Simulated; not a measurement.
**Molecular dynamics of ClH4OSi**

Input:

```yaml
crystal:
  periodic: [false, false, false]
  atoms:
    - { symbol: Si, position_ang: [-0.011148, -0.019482, -0.070263] }
    - { symbol: H, position_ang: [-0.025605, 0.018046, 1.861117] }
    - { symbol: H, position_ang: [1.401619, 0.069089, -0.493476] }
    - { symbol: O, position_ang: [-0.794181, 1.277097, -0.732226] }
    - { symbol: H, position_ang: [-1.756608, 1.320683, -0.666241] }
    - { symbol: H, position_ang: [-0.648811, -1.316415, -0.417705] }
    - { symbol: Cl, position_ang: [-0.016565, -0.029416, 3.295191] }
magnetization:
  spin_polarized: true
  initial_magnetization: 1
basis:
  gaussian: { orbitals: def2-mTZVP }
hamiltonian:
  xc: b3lyp
md:
  timestep: 0.5
  n_steps: 200
  ensemble: nve
  temperature: 100.0
  initial_velocities: maxwell_boltzmann
  seed: 7736
```

Command:

```bash
$ dft run input.yaml --threads 2 --pin off --max-ram 3072MiB --backend cpu --events-out ev --progress --plain --runs-dir out
```

It starts at the highest image of a converged band, a first-order saddle point between two minima.

Output, in part (one step line in 3, the closing report, with atoms numbered from 0):

```
md step     0: t =     0.00 fs  T =   100.0 K  F+E_penalty+E_count = -22514.20396383 eV  E_kin = 0.064630 eV  conserved = -22514.13933383 eV  (28 SCF iters)
md step     3: t =     1.50 fs  T =    77.4 K  F+E_penalty+E_count = -22514.18902077 eV  E_kin = 0.050042 eV  conserved = -22514.13897921 eV  (26 SCF iters)
md step     6: t =     3.00 fs  T =    64.7 K  F+E_penalty+E_count = -22514.18082055 eV  E_kin = 0.041834 eV  conserved = -22514.13898680 eV  (26 SCF iters)
md step     9: t =     4.50 fs  T =    66.1 K  F+E_penalty+E_count = -22514.18187802 eV  E_kin = 0.042712 eV  conserved = -22514.13916556 eV  (25 SCF iters)
md step    12: t =     6.00 fs  T =    54.3 K  F+E_penalty+E_count = -22514.17401243 eV  E_kin = 0.035085 eV  conserved = -22514.13892757 eV  (26 SCF iters)
md step    15: t =     7.50 fs  T =    61.7 K  F+E_penalty+E_count = -22514.17897909 eV  E_kin = 0.039876 eV  conserved = -22514.13910314 eV  (26 SCF iters)
md step    18: t =     9.00 fs  T =    59.3 K  F+E_penalty+E_count = -22514.17756148 eV  E_kin = 0.038317 eV  conserved = -22514.13924451 eV  (25 SCF iters)
md step    21: t =    10.50 fs  T =    31.6 K  F+E_penalty+E_count = -22514.15923681 eV  E_kin = 0.020420 eV  conserved = -22514.13881679 eV  (29 SCF iters)
md step    24: t =    12.00 fs  T =    41.9 K  F+E_penalty+E_count = -22514.16618094 eV  E_kin = 0.027105 eV  conserved = -22514.13907617 eV  (26 SCF iters)
md step    27: t =    13.50 fs  T =    55.5 K  F+E_penalty+E_count = -22514.17503097 eV  E_kin = 0.035862 eV  conserved = -22514.13916943 eV  (26 SCF iters)
md step    30: t =    15.00 fs  T =    51.3 K  F+E_penalty+E_count = -22514.17209460 eV  E_kin = 0.033139 eV  conserved = -22514.13895579 eV  (26 SCF iters)
md step    33: t =    16.50 fs  T =    59.8 K  F+E_penalty+E_count = -22514.17777743 eV  E_kin = 0.038627 eV  conserved = -22514.13915028 eV  (26 SCF iters)
md step    36: t =    18.00 fs  T =    52.7 K  F+E_penalty+E_count = -22514.17314137 eV  E_kin = 0.034032 eV  conserved = -22514.13910891 eV  (26 SCF iters)
md step    39: t =    19.50 fs  T =    42.7 K  F+E_penalty+E_count = -22514.16645233 eV  E_kin = 0.027622 eV  conserved = -22514.13883061 eV  (26 SCF iters)
md step    42: t =    21.00 fs  T =    67.0 K  F+E_penalty+E_count = -22514.18257814 eV  E_kin = 0.043332 eV  conserved = -22514.13924586 eV  (26 SCF iters)
md step    45: t =    22.50 fs  T =    64.6 K  F+E_penalty+E_count = -22514.18088783 eV  E_kin = 0.041760 eV  conserved = -22514.13912764 eV  (26 SCF iters)
md step    48: t =    24.00 fs  T =    47.8 K  F+E_penalty+E_count = -22514.16983638 eV  E_kin = 0.030916 eV  conserved = -22514.13892081 eV  (26 SCF iters)
md step    51: t =    25.50 fs  T =    51.3 K  F+E_penalty+E_count = -22514.17231204 eV  E_kin = 0.033167 eV  conserved = -22514.13914470 eV  (28 SCF iters)
md step    54: t =    27.00 fs  T =    45.1 K  F+E_penalty+E_count = -22514.16817024 eV  E_kin = 0.029171 eV  conserved = -22514.13899878 eV  (28 SCF iters)
md step    57: t =    28.50 fs  T =    53.2 K  F+E_penalty+E_count = -22514.17331083 eV  E_kin = 0.034371 eV  conserved = -22514.13893963 eV  (26 SCF iters)
md step    60: t =    30.00 fs  T =    79.0 K  F+E_penalty+E_count = -22514.19038400 eV  E_kin = 0.051084 eV  conserved = -22514.13929957 eV  (28 SCF iters)
md step    63: t =    31.50 fs  T =    69.7 K  F+E_penalty+E_count = -22514.18401952 eV  E_kin = 0.045039 eV  conserved = -22514.13898093 eV  (28 SCF iters)
md step    66: t =    33.00 fs  T =    72.5 K  F+E_penalty+E_count = -22514.18579255 eV  E_kin = 0.046887 eV  conserved = -22514.13890603 eV  (28 SCF iters)
md step    69: t =    34.50 fs  T =   101.2 K  F+E_penalty+E_count = -22514.20463200 eV  E_kin = 0.065376 eV  conserved = -22514.13925590 eV  (29 SCF iters)
md step    72: t =    36.00 fs  T =   103.1 K  F+E_penalty+E_count = -22514.20573416 eV  E_kin = 0.066659 eV  conserved = -22514.13907469 eV  (29 SCF iters)
md step    75: t =    37.50 fs  T =   101.5 K  F+E_penalty+E_count = -22514.20471807 eV  E_kin = 0.065573 eV  conserved = -22514.13914493 eV  (29 SCF iters)
md step    78: t =    39.00 fs  T =    87.9 K  F+E_penalty+E_count = -22514.19604974 eV  E_kin = 0.056805 eV  conserved = -22514.13924448 eV  (29 SCF iters)
md step    81: t =    40.50 fs  T =    53.5 K  F+E_penalty+E_count = -22514.17341747 eV  E_kin = 0.034591 eV  conserved = -22514.13882667 eV  (30 SCF iters)
md step    84: t =    42.00 fs  T =    65.3 K  F+E_penalty+E_count = -22514.18116022 eV  E_kin = 0.042179 eV  conserved = -22514.13898168 eV  (30 SCF iters)
md step    87: t =    43.50 fs  T =    96.9 K  F+E_penalty+E_count = -22514.20195505 eV  E_kin = 0.062620 eV  conserved = -22514.13933544 eV  (30 SCF iters)
md step    90: t =    45.00 fs  T =    91.9 K  F+E_penalty+E_count = -22514.19845216 eV  E_kin = 0.059426 eV  conserved = -22514.13902656 eV  (29 SCF iters)
md step    93: t =    46.50 fs  T =    89.3 K  F+E_penalty+E_count = -22514.19689886 eV  E_kin = 0.057737 eV  conserved = -22514.13916161 eV  (29 SCF iters)
md step    96: t =    48.00 fs  T =    75.1 K  F+E_penalty+E_count = -22514.18764867 eV  E_kin = 0.048527 eV  conserved = -22514.13912120 eV  (29 SCF iters)
md step    99: t =    49.50 fs  T =    55.5 K  F+E_penalty+E_count = -22514.17474776 eV  E_kin = 0.035886 eV  conserved = -22514.13886204 eV  (28 SCF iters)
md step   102: t =    51.00 fs  T =    69.9 K  F+E_penalty+E_count = -22514.18431835 eV  E_kin = 0.045183 eV  conserved = -22514.13913524 eV  (28 SCF iters)
md step   105: t =    52.50 fs  T =    73.8 K  F+E_penalty+E_count = -22514.18687039 eV  E_kin = 0.047667 eV  conserved = -22514.13920369 eV  (28 SCF iters)
md step   108: t =    54.00 fs  T =    59.8 K  F+E_penalty+E_count = -22514.17748934 eV  E_kin = 0.038633 eV  conserved = -22514.13885650 eV  (28 SCF iters)
md step   111: t =    55.50 fs  T =    77.3 K  F+E_penalty+E_count = -22514.18909474 eV  E_kin = 0.049933 eV  conserved = -22514.13916164 eV  (27 SCF iters)
md step   114: t =    57.00 fs  T =    85.8 K  F+E_penalty+E_count = -22514.19452328 eV  E_kin = 0.055437 eV  conserved = -22514.13908610 eV  (27 SCF iters)
md step   117: t =    58.50 fs  T =    90.7 K  F+E_penalty+E_count = -22514.19758649 eV  E_kin = 0.058616 eV  conserved = -22514.13897092 eV  (28 SCF iters)
md step   120: t =    60.00 fs  T =   107.4 K  F+E_penalty+E_count = -22514.20868189 eV  E_kin = 0.069421 eV  conserved = -22514.13926097 eV  (28 SCF iters)
md step   123: t =    61.50 fs  T =    92.1 K  F+E_penalty+E_count = -22514.19861622 eV  E_kin = 0.059526 eV  conserved = -22514.13909065 eV  (28 SCF iters)
md step   126: t =    63.00 fs  T =    75.4 K  F+E_penalty+E_count = -22514.18759235 eV  E_kin = 0.048709 eV  conserved = -22514.13888339 eV  (29 SCF iters)
md step   129: t =    64.50 fs  T =    86.8 K  F+E_penalty+E_count = -22514.19536465 eV  E_kin = 0.056109 eV  conserved = -22514.13925593 eV  (28 SCF iters)
md step   132: t =    66.00 fs  T =    72.4 K  F+E_penalty+E_count = -22514.18582952 eV  E_kin = 0.046784 eV  conserved = -22514.13904600 eV  (27 SCF iters)
md step   135: t =    67.50 fs  T =    58.9 K  F+E_penalty+E_count = -22514.17705699 eV  E_kin = 0.038086 eV  conserved = -22514.13897118 eV  (28 SCF iters)
md step   138: t =    69.00 fs  T =    59.0 K  F+E_penalty+E_count = -22514.17732098 eV  E_kin = 0.038101 eV  conserved = -22514.13922030 eV  (28 SCF iters)
md step   141: t =    70.50 fs  T =    39.5 K  F+E_penalty+E_count = -22514.16447658 eV  E_kin = 0.025552 eV  conserved = -22514.13892508 eV  (30 SCF iters)
md step   144: t =    72.00 fs  T =    46.3 K  F+E_penalty+E_count = -22514.16890285 eV  E_kin = 0.029932 eV  conserved = -22514.13897093 eV  (29 SCF iters)
md step   147: t =    73.50 fs  T =    71.2 K  F+E_penalty+E_count = -22514.18530746 eV  E_kin = 0.046036 eV  conserved = -22514.13927141 eV  (29 SCF iters)
md step   150: t =    75.00 fs  T =    67.0 K  F+E_penalty+E_count = -22514.18225680 eV  E_kin = 0.043297 eV  conserved = -22514.13896013 eV  (28 SCF iters)
md step   153: t =    76.50 fs  T =    78.5 K  F+E_penalty+E_count = -22514.18975532 eV  E_kin = 0.050750 eV  conserved = -22514.13900495 eV  (29 SCF iters)
md step   156: t =    78.00 fs  T =    99.5 K  F+E_penalty+E_count = -22514.20351984 eV  E_kin = 0.064277 eV  conserved = -22514.13924315 eV  (29 SCF iters)
md step   159: t =    79.50 fs  T =    97.0 K  F+E_penalty+E_count = -22514.20164900 eV  E_kin = 0.062705 eV  conserved = -22514.13894430 eV  (29 SCF iters)
md step   162: t =    81.00 fs  T =   110.1 K  F+E_penalty+E_count = -22514.21036949 eV  E_kin = 0.071186 eV  conserved = -22514.13918356 eV  (30 SCF iters)
md step   165: t =    82.50 fs  T =   105.3 K  F+E_penalty+E_count = -22514.20726781 eV  E_kin = 0.068045 eV  conserved = -22514.13922288 eV  (28 SCF iters)
md step   168: t =    84.00 fs  T =    75.1 K  F+E_penalty+E_count = -22514.18741615 eV  E_kin = 0.048531 eV  conserved = -22514.13888539 eV  (29 SCF iters)
md step   171: t =    85.50 fs  T =    73.5 K  F+E_penalty+E_count = -22514.18656599 eV  E_kin = 0.047492 eV  conserved = -22514.13907436 eV  (29 SCF iters)
md step   174: t =    87.00 fs  T =    72.1 K  F+E_penalty+E_count = -22514.18578928 eV  E_kin = 0.046599 eV  conserved = -22514.13918992 eV  (28 SCF iters)
md step   177: t =    88.50 fs  T =    56.0 K  F+E_penalty+E_count = -22514.17508550 eV  E_kin = 0.036182 eV  conserved = -22514.13890310 eV  (28 SCF iters)
md step   180: t =    90.00 fs  T =    62.7 K  F+E_penalty+E_count = -22514.17968811 eV  E_kin = 0.040494 eV  conserved = -22514.13919442 eV  (28 SCF iters)
md step   183: t =    91.50 fs  T =    54.5 K  F+E_penalty+E_count = -22514.17429217 eV  E_kin = 0.035247 eV  conserved = -22514.13904550 eV  (27 SCF iters)
md step   186: t =    93.00 fs  T =    52.1 K  F+E_penalty+E_count = -22514.17255502 eV  E_kin = 0.033690 eV  conserved = -22514.13886500 eV  (28 SCF iters)
md step   189: t =    94.50 fs  T =    83.2 K  F+E_penalty+E_count = -22514.19298118 eV  E_kin = 0.053784 eV  conserved = -22514.13919743 eV  (29 SCF iters)
md step   192: t =    96.00 fs  T =    94.8 K  F+E_penalty+E_count = -22514.20038518 eV  E_kin = 0.061247 eV  conserved = -22514.13913775 eV  (28 SCF iters)
md step   195: t =    97.50 fs  T =    96.1 K  F+E_penalty+E_count = -22514.20103212 eV  E_kin = 0.062100 eV  conserved = -22514.13893192 eV  (29 SCF iters)
md step   198: t =    99.00 fs  T =   115.0 K  F+E_penalty+E_count = -22514.21355300 eV  E_kin = 0.074301 eV  conserved = -22514.13925193 eV  (30 SCF iters)
md step   200: t =   100.00 fs  T =   112.8 K  F+E_penalty+E_count = -22514.21205440 eV  E_kin = 0.072910 eV  conserved = -22514.13914404 eV  (32 SCF iters)
Total energy: -22514.21230500 eV, -827.3820415274 hartree
Atom 0 at    -0.001030    -0.017145    -0.039972 Å, force     0.558711     0.164512     0.172424 eV/Å
Atom 1 at     0.036223     0.120136     1.558988 Å, force     0.061340     0.035562     0.021559 eV/Å
Atom 2 at     1.416962    -0.051906    -0.520101 Å, force    -0.409763     0.155348     0.062752 eV/Å
Atom 3 at    -0.796837     1.270734    -0.693179 Å, force    -0.523476    -0.117432    -0.054064 eV/Å
Atom 4 at    -1.772035     1.272347    -0.624034 Å, force     0.573824     0.059233    -0.041473 eV/Å
Atom 5 at    -0.672860    -1.301761    -0.210812 Å, force    -0.257928    -0.312576    -0.195428 eV/Å
Atom 6 at    -0.024454    -0.026900     3.255836 Å, force    -0.002708     0.015353     0.034229 eV/Å
Dipole moment:    -0.261527    -0.068328    -0.683951 e Å
```

All steps were run. The conserved energy stayed within 0.078 meV per atom of its start (net change 0.027 meV per atom), so the integration is sound. A run of 0.1 ps of so small a system gives no equilibrium averages.

Between its relaxed ends the band would form H2–Cl7 and break Si1–H2. These pairs go: H2–Cl7 1.43 → 1.70 Å, Si1–H2 1.93 → 1.61 Å. In the last frame they stand as before the step (other bonds may differ from the relaxed reactants and products). These pairs come and go: their bonding changes 6 times, last at 97 of 100 fs, so the outcome isn't settled. It ends as Cl + H4OSi. Pairs count as bonded within 1.25 times the sum of covalent radii (0.12 Å more for H–H).

Last frame:

```xyz
7
Properties=species:S:1:pos:R:3
Si -0.001 -0.017 -0.040
H 0.036 0.120 1.559
H 1.417 -0.052 -0.520
O -0.797 1.271 -0.693
H -1.772 1.272 -0.624
H -0.673 -1.302 -0.211
Cl -0.025 -0.027 3.256
```

The run took 6.9 min on 2 threads of Intel(R) Xeon(R) Platinum 8259CL CPU @ 2.50GHz (Skylake/Cascade Lake), with other jobs on the host, peak memory 0.21 GiB.
